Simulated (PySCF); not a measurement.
# methacrylonitrile (C₄H₅N): a tour of settings, part 2 of 2

PySCF 2.14.0. Atoms count from 0.

**4. Spin-spin couplings: revPBE/def2-TZVPP**

Job settings and geometry (Å):

```
{"job": {"kind": "j", "xc": "revPBE", "basis": "def2-TZVPP", "scf": {"max_cycle": 60}}, "charge": 0, "multiplicity": 1}
C      0.131779     1.438532     0.067973
C      0.141674     1.306014     0.060721
C     -0.930648    -0.833102    -0.012057
C      1.511325    -0.490892    -0.081764
N      2.542989    -0.986301    -0.145150
H      1.002869     2.071671     0.069679
H     -0.826754     1.926126     0.127435
H     -1.867701    -0.285488     0.049548
H     -0.923688    -1.428805    -0.924638
H     -0.862013    -1.520434     0.830997
```

Level: revPBE/def2-TZVPP indirect spin-spin coupling, non-relativistic, gas phase.

The program printed:

```text
final grid: 82688 points
cycle   1  E = -136.5568209427  dE =  1.910e+01  |g| = 2.075e+00  |ddm| = 1.414e+03
cycle   2  E = -135.5532510893  dE =  1.004e+00  |g| = 2.366e+00  |ddm| = 5.677e+02
cycle   3  E = -136.2414626374  dE = -6.882e-01  |g| = 1.804e+00  |ddm| = 1.156e+02
cycle   4  E = -137.0105901482  dE = -7.691e-01  |g| = 6.921e-01  |ddm| = 7.243e+01
cycle   5  E = -136.6953387916  dE =  3.153e-01  |g| = 9.437e-01  |ddm| = 6.778e+01
cycle   6  E = -137.1704706253  dE = -4.751e-01  |g| = 2.876e-01  |ddm| = 6.508e+01
cycle   7  E = -137.1871578212  dE = -1.669e-02  |g| = 2.105e-01  |ddm| = 1.465e+01
cycle   8  E = -137.2029081956  dE = -1.575e-02  |g| = 3.153e-02  |ddm| = 3.923e+00
cycle   9  E = -137.2005265492  dE =  2.382e-03  |g| = 7.501e-02  |ddm| = 5.077e+00
cycle  10  E = -137.2032519050  dE = -2.725e-03  |g| = 1.727e-02  |ddm| = 3.149e+00
cycle  11  E = -137.2033529779  dE = -1.011e-04  |g| = 9.476e-03  |ddm| = 2.872e-01
cycle  12  E = -137.2033914004  dE = -3.842e-05  |g| = 4.064e-03  |ddm| = 3.165e-01
cycle  13  E = -137.2033980637  dE = -6.663e-06  |g| = 1.872e-03  |ddm| = 1.060e-01
cycle  14  E = -137.2033997806  dE = -1.717e-06  |g| = 4.892e-04  |ddm| = 1.279e-01
cycle  15  E = -137.2033998914  dE = -1.108e-07  |g| = 1.731e-04  |ddm| = 2.007e-02
cycle  16  E = -137.2033999023  dE = -1.088e-08  |g| = 5.861e-05  |ddm| = 3.592e-03
cycle  17  E = -137.2033999038  dE = -1.502e-09  |g| = 1.526e-05  |ddm| = 2.521e-03
cycle  18  E = -137.2033999040  dE = -2.381e-10  |g| = 2.633e-06  |ddm| = 8.386e-04
converged SCF energy = -137.2033999040

Indirect spin-spin couplings (Hz)
  i      j    bonds     total        FC       PSO       DSO        SD
  0 C    1 C    1   8415.551  8200.143  -124.800   340.207         -
  0 C    2 C    2     27.149    27.670     0.577    -1.098         -
  0 C    3 C    2     88.922    90.476    -0.394    -1.160         -
  0 C    4 N    3      0.740     0.649    -0.095     0.240    -0.054
  0 C    5 H    1     67.320    52.572     0.046    14.702         -
  0 C    6 H    1     23.948     9.280     0.077    14.591         -
  0 C    7 H    3     -5.145    -1.430    -1.117    -2.598         -
  0 C    8 H    3     -0.567     2.782    -0.389    -2.959         -
  0 C    9 H    3     -0.557     2.789    -0.388    -2.958         -
  1 C    2 C    1     24.066    21.980     0.928     1.159         -
  1 C    3 C    1     24.497    22.501     0.686     1.310         -
  1 C    4 N    2     -0.037    -0.232     0.804    -0.173    -0.436
  1 C    5 H    2   -135.601  -115.535    -6.328   -13.738         -
  1 C    6 H    2    -48.730   -28.356    -6.755   -13.619         -
  1 C    7 H    2     10.963     7.717     0.548     2.698         -
  1 C    8 H    2      0.053    -3.467     1.015     2.505         -
  1 C    9 H    2      0.047    -3.471     1.015     2.503         -
  2 C    3 C    2     80.149    78.406     1.629     0.114         -
  2 C    4 N    3      3.289     1.007     1.265     0.023     0.993
  2 C    5 H    3   -288.894  -289.290     0.977    -0.581         -
  2 C    6 H    3   -235.854  -236.117     0.261     0.002         -
  2 C    7 H    1    148.627   147.667     0.654     0.306         -
  2 C    8 H    1    133.783   133.737    -0.241     0.286         -
  2 C    9 H    1    133.795   133.749    -0.240     0.286         -
  3 C    4 N    1     -7.470     3.677    -5.601     0.023    -5.569
  3 C    5 H    3    -71.065   -71.244     0.001     0.177         -
  3 C    6 H    3   -352.850  -352.942     0.638    -0.546         -
  3 C    7 H    3      8.975     9.122     0.010    -0.158         -
  3 C    8 H    3     -6.082    -6.408     0.119     0.207         -
  3 C    9 H    3     -6.096    -6.423     0.119     0.207         -
  4 N    5 H    4      4.472     4.311     0.143     0.064    -0.046
  4 N    6 H    4     -0.827    -0.731    -0.077     0.224    -0.243
  4 N    7 H    4     -0.373     0.380    -0.406     0.154    -0.501
  4 N    8 H    4      0.294    -0.128     0.151     0.074     0.198
  4 N    9 H    4      0.296    -0.128     0.151     0.074     0.199
  5 H    6 H    2   1267.369  1268.057     4.768    -5.456         -
  5 H    7 H    4    -38.644   -38.033     1.965    -2.576         -
  5 H    8 H    4     31.870    32.212     1.597    -1.939         -
  5 H    9 H    4     31.873    32.215     1.598    -1.939         -
  6 H    7 H    4    -60.443   -60.635    -1.461     1.653         -
  6 H    8 H    4     27.247    27.471     0.919    -1.143         -
  6 H    9 H    4     27.261    27.485     0.919    -1.143         -
  7 H    8 H    2     -6.773    -6.637     2.869    -3.004         -
  7 H    9 H    2     -6.780    -6.645     2.868    -3.003         -
  8 H    9 H    2     -7.744    -7.567     2.718    -2.896         -
```

Run time: 49 s. Hardware: 1 thread of Arm Neoverse N1, shared host; peak memory 0.62 GiB.

A normal end doesn't make this result sound: one atom of the first bond was moved so that the bond is 0.1 times as long; the reference is near a triplet instability, so Fermi-contact and spin-dipole terms are unreliable. Its HOMO lies at -6.06 eV, against -10.23 eV in step 3 (wB97X/cc-pVDZ), a different level, so the two don't compare directly.

**5. NMR shieldings: PBE0/def2-SVPD in cyclohexane**

Job settings and geometry (Å):

```
{"job": {"kind": "nmr", "xc": "PBE0", "basis": "def2-SVPD", "solvent": "cyclohexane", "pop": true, "grid": 4, "scf": {"aux": "def2-qzvpp-jkfit"}}, "charge": 0, "multiplicity": 1}
C      0.131779     1.438532     0.067973
C      0.230725     0.113347    -0.004550
C     -0.930648    -0.833102    -0.012057
C      1.511325    -0.490892    -0.081764
N      2.542989    -0.986301    -0.145150
H      1.002869     2.071671     0.069679
H     -0.826754     1.926126     0.127435
H     -1.867701    -0.285488     0.049548
H     -0.923688    -1.428805    -0.924638
H     -0.862013    -1.520434     0.830997
```

Level: GIAO PBE0/def2-SVPD NMR shielding, non-relativistic, IEF-PCM cyclohexane.

The program printed:

```text
final grid: 220848 points
cycle   1  E = -209.7112288335  dE =  5.498e-01  |g| = 3.894e-01  |ddm| = 4.605e+00
cycle   2  E = -209.6257344567  dE =  8.549e-02  |g| = 7.457e-01  |ddm| = 1.453e+00
cycle   3  E = -209.7466824767  dE = -1.209e-01  |g| = 1.042e-01  |ddm| = 9.232e-01
cycle   4  E = -209.7492796198  dE = -2.597e-03  |g| = 2.725e-02  |ddm| = 1.637e-01
cycle   5  E = -209.7494484662  dE = -1.688e-04  |g| = 8.481e-03  |ddm| = 5.147e-02
cycle   6  E = -209.7494675460  dE = -1.908e-05  |g| = 2.512e-03  |ddm| = 1.611e-02
cycle   7  E = -209.7494690828  dE = -1.537e-06  |g| = 5.759e-04  |ddm| = 3.969e-03
cycle   8  E = -209.7494691674  dE = -8.461e-08  |g| = 5.593e-05  |ddm| = 1.000e-03
cycle   9  E = -209.7494691682  dE = -8.169e-10  |g| = 1.155e-05  |ddm| = 1.694e-04
converged SCF energy = -209.7494691682

GIAO shielding tensors (ppm)
atom      isotropic    diamagn.    paramagn.     s11        s22        s33       span
  0 C       63.502     278.866    -215.364    -50.700     72.793    168.413    219.113
  1 C       75.650     279.515    -203.865    -32.801     90.133    169.617    202.418
  2 C      172.849     269.859     -97.010    160.905    162.054    195.586     34.681
  3 C       81.950     287.989    -206.039    -28.293    -18.507    292.651    320.944
  4 N       -5.802     302.003    -307.805   -132.514   -127.465    242.573    375.087
  5 H       25.567      30.114      -4.547     21.866     25.073     29.764      7.898
  6 H       25.583      35.086      -9.503     22.201     25.251     29.298      7.097
  7 H       29.828      30.565      -0.737     26.066     28.683     34.734      8.669
  8 H       29.680      28.142       1.538     26.177     28.026     34.837      8.660
  9 H       29.678      28.164       1.515     26.177     28.021     34.837      8.660
```

Run time: 34 s. Hardware: 1 thread of Arm Neoverse N1, shared host; peak memory 0.62 GiB.

This run: σ C0 63.5, C1 75.6, C3 82.0, C2 172.8, H5 25.57, H6 25.58 ppm.

**6. NMR shieldings: PBE0/Sadlej pVTZ in methanol**

Settings changed since step 5:

```diff
@@ -1,2 +1,2 @@
-{"job": {"kind": "nmr", "xc": "PBE0", "basis": "def2-SVPD", "solvent": "cyclohexane", "pop": true, "grid": 4, "scf": {"aux": "def2-qzvpp-jkfit"}}, "charge": 0, "multiplicity": 1}
+{"job": {"kind": "nmr", "xc": "PBE0", "basis": "Sadlej pVTZ", "solvent": "methanol", "pop": false}, "charge": 0, "multiplicity": 1}
 C      0.131779     1.438532     0.067973
```

Method: GIAO PBE0/Sadlej pVTZ NMR shielding, non-relativistic, IEF-PCM methanol.

The program printed:

```text
coarse grid: 8512 points
cycle   1  E = -209.8911313921  dE =  5.973e-01  |g| = 3.924e-01  |ddm| = 3.069e+01
cycle   2  E = -209.8205091511  dE =  7.062e-02  |g| = 6.999e-01  |ddm| = 4.176e+00
cycle   3  E = -209.9257559860  dE = -1.052e-01  |g| = 1.040e-01  |ddm| = 1.767e+00
cycle   4  E = -209.9283123776  dE = -2.556e-03  |g| = 2.729e-02  |ddm| = 7.365e-01
cycle   5  E = -209.9284829130  dE = -1.705e-04  |g| = 7.724e-03  |ddm| = 1.906e-01
cycle   6  E = -209.9284987323  dE = -1.582e-05  |g| = 2.014e-03  |ddm| = 6.825e-02
cycle   7  E = -209.9284996706  dE = -9.383e-07  |g| = 7.129e-04  |ddm| = 9.928e-03
final grid: 82688 points
cycle   8  E = -209.9378184216  dE = -2.190e-05  |g| = 5.251e-03  |ddm| = 5.447e-01
cycle   9  E = -209.9378185335  dE = -1.120e-07  |g| = 5.305e-03  |ddm| = 8.492e-02
cycle  10  E = -209.9378258633  dE = -7.330e-06  |g| = 7.673e-04  |ddm| = 3.263e-02
cycle  11  E = -209.9378259879  dE = -1.245e-07  |g| = 2.605e-04  |ddm| = 4.428e-03
cycle  12  E = -209.9378260015  dE = -1.366e-08  |g| = 8.624e-05  |ddm| = 1.107e-03
cycle  13  E = -209.9378260030  dE = -1.449e-09  |g| = 3.478e-05  |ddm| = 5.602e-04
cycle  14  E = -209.9378260033  dE = -3.021e-10  |g| = 4.476e-06  |ddm| = 1.708e-04
converged SCF energy = -209.9378260033

GIAO shielding tensors (ppm)
atom      isotropic    diamagn.    paramagn.     s11        s22        s33       span
  0 C       53.042     217.548    -164.506    -62.382     56.797    164.710    227.092
  1 C       75.049     227.108    -152.059    -34.223     95.070    164.300    198.523
  2 C      178.506     212.550     -34.044    161.151    161.243    213.125     51.974
  3 C       83.322     287.327    -204.005    -32.401     -5.143    287.509    319.910
  4 N       -8.837     336.685    -345.522   -135.478   -132.258    241.224    376.702
  5 H       25.293      32.921      -7.628     21.167     25.275     29.438      8.271
  6 H       24.986      37.234     -12.247     21.434     24.776     28.750      7.316
  7 H       29.560      31.185      -1.626     25.809     28.312     34.558      8.748
  8 H       29.709      25.045       4.664     26.235     28.048     34.844      8.609
  9 H       29.707      25.046       4.661     26.235     28.042     34.844      8.609
```

Wall time 21 s (1 thread of Arm Neoverse N1, shared host); peak memory 0.83 GiB.

In short: σ C0 53.0, C1 75.0, C3 83.3, C2 178.5, H6 24.99, H5 25.29 ppm.

**7. Comparing the runs: NMR shifts**

Isotropic shieldings (ppm) of some atoms, chosen among heavy atoms and hydrogens apart, with basis size and wall time:

```
                          run    C0    C1    C3     C2     H5     H6     N4  functions  time
            X3LYP/aug-cc-pVDZ  65.8  72.4  79.5  170.3  25.84  25.94  -10.3        160  25 s
PBE0/def2-SVPD in cyclohexane  63.5  75.6  82.0  172.8  25.57  25.58   -5.8        140  34 s
 PBE0/Sadlej pVTZ in methanol  53.0  75.0  83.3  178.5  25.29  24.99   -8.8        165  21 s
```

**8. Summary of results**

The summary covers parts 1 to 2.

| quantity | value |
| --- | --- |
| 13C shifts against TMS (X3LYP/aug-cc-pVDZ) | 128.1, 121.5, 114.3, 23.6 ppm |
| 1H shifts against TMS (X3LYP/aug-cc-pVDZ, means over atoms taken as alike) | 6.14, 6.05, 2.20 ppm |
| 15N shifts against NH3 (X3LYP/aug-cc-pVDZ) | 279.6 ppm |
| largest coupling of the table (wB97X/cc-pVDZ) | 1J(C,H) C0–H6, 148.1 Hz |
| range of the shielding of C0 | 53.0 to 65.8 ppm |
| property runs in this session | 5, of which 0 failed and 1 gave unsound results |

Single values in the summary come from the first run of each kind that ended normally (X3LYP/aug-cc-pVDZ; wB97X/cc-pVDZ), which need not be the best level. At X3LYP/aug-cc-pVDZ: The largest span, 378 ppm, is at N4, where the paramagnetic term is -333 ppm. Of the pairs tabulated at wB97X/cc-pVDZ, C0–H6 couples most strongly (148.1 Hz; Fermi contact 147.6 Hz). Across the 3 runs the shielding of C0 moves most, between 53.0 (PBE0/Sadlej pVTZ in methanol) and 65.8 ppm (X3LYP/aug-cc-pVDZ). Couplings from bases without tight functions are rough.
